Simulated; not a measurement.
Harmonic frequencies (cm⁻¹) at PBE0-D4/def2-TZVP from the program: 175, 336, 423, 559, 692, 758, 791, 974, 1047, 1076, 1287, 1334, 1917, 3147, 3320.

Question: Which molecule is it?
A. `N=C(F)CCl`
B. `BSB`
C. `FC1=CC1Cl`
D. `C=C=C(F)Cl`

Answer: C.

Wall times of runs on species here: PBE0-D4/def2-TZVP vibrational analysis (4 runs), 49 s to 2.4 min each. They ran on 2 threads of Arm Neoverse V1 or Arm Neoverse V2. Shared hosts; development build.
